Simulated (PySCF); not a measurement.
How PBE and B3LYP compare on the dipole moment of organic and small non-metal molecules.

Values in D, from PySCF. Where two bases are given, the first is that of PBE. B3LYP is a level with its own limits.

| system | basis | PBE | B3LYP | PBE − B3LYP |
|---|---|---|---|---|
| cyclopentanone singlet | def2-TZVP | 2.97 | 3.14 | -0.17 |
| acetone singlet | def2-TZVP | 2.84 | 2.98 | -0.14 |
| 1,5-cyclooctadiene singlet | def2-SVP | 0.00 | 0.00 | 0.00 |
| acetylene singlet | def2-TZVP | 0.00 | 0.00 | 0.00 |
| chlorotrifluoromethane singlet | def2-TZVP | 0.21 | 0.36 | -0.15 |
| FC(F)(F)C(F)(F)C(F)(F)C(F)(F)F singlet | def2-TZVP | 0.01 | 0.01 | 0.00 |
| CC(C)c1ccccc1 singlet | def2-SVP | 0.38 | 0.34 | 0.03 |
| COc1ccccc1 singlet | def2-TZVP | 1.27 | 1.26 | 0.01 |
| COc1ccc(C(C)=O)cc1 singlet | def2-SVP | 3.33 | 3.20 | 0.13 |
| C singlet | def2-TZVP | 0.00 | 0.00 | 0.00 |

The mean difference from B3LYP is -0.03 D (median 0.00) and the mean absolute one 0.06 D (median 0.02); PBE lies above in 6 and below in 4 of 10 cases. It is closest for C singlet (0.00), 1,5-cyclooctadiene singlet (0.00), acetylene singlet (0.00) and furthest off for cyclopentanone singlet (-0.17), chlorotrifluoromethane singlet (-0.15), acetone singlet (-0.14).
